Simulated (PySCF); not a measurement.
# One shape, several levels: BCl2 (SMILES Cl[B]Cl)

Aim: a comparison of 6 runs (UHF/3-21G, UB3LYP/6-31G*, U-wB97X/def2-TZVP, UB2PLYP/def2-TZVP, UM06-L/def2-TZVP, UPBE0/def2-TZVP) of BCl2. The job is set up through a Python script.

The results are computed with PySCF 2.14.0.

3 further runs of the same task are left out: 3 set aside as unsound or not needed. Runs told in other sessions of the task aren't counted.

## 1. Starting point

BCl2: 3 atoms, total charge 0, spin state doublet. As SMILES, `Cl[B]Cl`. The B2–Cl3 distance was set to 2.579 Å, away from the relaxed value.

Bond lengths: Cl1–B2 1.720 Å. A long bond or contact: B2–Cl3 2.579 Å.

## 2. A single-point energy at UHF/3-21G (run 1)

run.py

```python
from pyscf import gto

mol = gto.M(
    atom='''
Cl     0.186731    -4.358200    -0.387938
B     -1.391946    -1.570287    -0.930101
Cl     0.154013     2.855565     0.403834
''',
    unit='bohr',
    basis='3-21g',
    max_memory=1860,
    verbose=3,
    spin=1,
)

calc0 = mol.UHF()
calc0.conv_tol = 1e-10
calc0.kernel()
if not calc0.converged:
    calc0 = calc0.newton().run(calc0.mo_coeff, calc0.mo_occ)

etot = calc0.e_tot
print(f'total energy: {etot:.8f} hartree')
```

Started as:

```sh
$ OMP_NUM_THREADS=1 python run.py
```

Output:

```text
converged SCF energy = -939.07169783834  <S^2> = 0.93164624  2S+1 = 2.1740711
total energy: -939.07169784 hartree
```

It took 1.2 s on 1 thread of Arm Neoverse N1, shared host; peak memory 0.12 GiB.

## 3. The energy at UB3LYP/6-31G(d) (spherical functions) (run 2)

calc.py

```python
from pyscf import gto, dft

system = gto.M(
    atom=[
    ('Cl', (0.098814, -2.306260, -0.205288)),
    ('B', (-0.736586, -0.830960, -0.492188)),
    ('Cl', (0.081500, 1.511100, 0.213700)),
],
    basis='6-31g*',
    spin=1,
    max_memory=1860,
    verbose=3,
    charge=0,
)

calc0 = dft.UKS(system)
calc0.xc = 'b3lyp'
calc0.conv_tol = 1e-10
calc0.grids.level = 5
calc0.kernel()
if not calc0.converged:
    calc0 = calc0.newton().run(calc0.mo_coeff, calc0.mo_occ)

e_final = calc0.e_tot
print('Final energy', e_final)
```

Started as:

```sh
$ OMP_NUM_THREADS=1 python calc.py
```

Output:

```text
WARN: HOMO -0.220894297586611 >= LUMO -0.22089429758661

converged SCF energy = -945.156996183681  <S^2> = 0.77229625  2S+1 = 2.0221733
Final energy -945.1569961836815
```

Run time: 17 s. Hardware: 1 thread of Arm Neoverse N1, shared host; peak memory 0.29 GiB.

Runs 3 to 5 aren't shown in full; the table further down has their settings and results.

## 4. The energy at UPBE0/def2-TZVP (run 6)

input.xyz

```xyz
3
BCl2
Cl     0.098814    -2.306260    -0.205288
B     -0.736586    -0.830960    -0.492188
Cl     0.081500     1.511100     0.213700
```

input.py

```python
from pyscf import gto, dft

mol = gto.M(
    atom='input.xyz',
    verbose=3,
    max_memory=1860,
    spin=1,
    basis='def2-tzvp',
)

ks = dft.UKS(mol, xc='pbe0')
ks.grids.level = 5
ks.conv_tol = 1e-10
ks.kernel()
if not ks.converged:
    ks = ks.newton().run(ks.mo_coeff, ks.mo_occ)

e_final = ks.e_tot
print('Final energy', e_final)
```

Started as:

```sh
$ OMP_NUM_THREADS=1 python input.py
```

Output:

```text
WARN: HOMO -0.223763344063507 >= LUMO -0.223763344063503

converged SCF energy = -944.858791517626  <S^2> = 0.78164175  2S+1 = 2.0313953
Final energy -944.8587915176261
```

It took 42 s on 1 thread of Arm Neoverse N1, shared host; peak memory 0.54 GiB.

## 5. Overview of the runs

| run | level | integration grid | frozen core orbitals | energy (Eh) | dipole moment (D) | HOMO energy (eV) | LUMO energy (eV) | wall time |
| --- | --- | --- | --- | --- | --- | --- | --- | --- |
| 1 | UHF/3-21G | – | – | -939.071698 | 2.50 | -11.62 | -0.67 | 1.2 s |
| 2 | UB3LYP/6-31G* (spherical functions) | 5 | – | -945.156996 | 4.10 | -7.72 | -4.64 | 17 s |
| 3 | U-wB97X/def2-TZVP | 5 | – | -945.181652 | 4.23 | -10.42 | -2.51 | 67 s |
| 4 | UB2PLYP/def2-TZVP | 5 | 11 | -944.911733 | 3.97 | -9.36 | -3.04 | 50 s |
| 5 | UM06-L/def2-TZVP | 5 | – | -945.183894 | 4.42 | -6.90 | -5.00 | 93 s |
| 6 | UPBE0/def2-TZVP | 5 | – | -944.858792 | 4.19 | -8.10 | -4.39 | 42 s |

## 6. Summary of results

| quantity | value |
| --- | --- |
| run 6: total energy | -944.85879 Eh |
| run 6: dipole moment | 4.19 D |
| run 6: HOMO energy (highest over α and β) | -8.10 eV |
| run 6: LUMO energy (lowest over α and β) | -4.39 eV |
| run 6: ⟨S²⟩ | 0.782 |

In words: The dipole moment (its size) runs from 2.50 D (UHF/3-21G) to 4.42 D (UM06-L/def2-TZVP). The two ends differ in method and basis. Totals of different functionals can't be ranked against each other. Spin contamination of the reference: run 1 ⟨S²⟩ = 0.93. All runs together took 4.5 min, the longest 93 s.
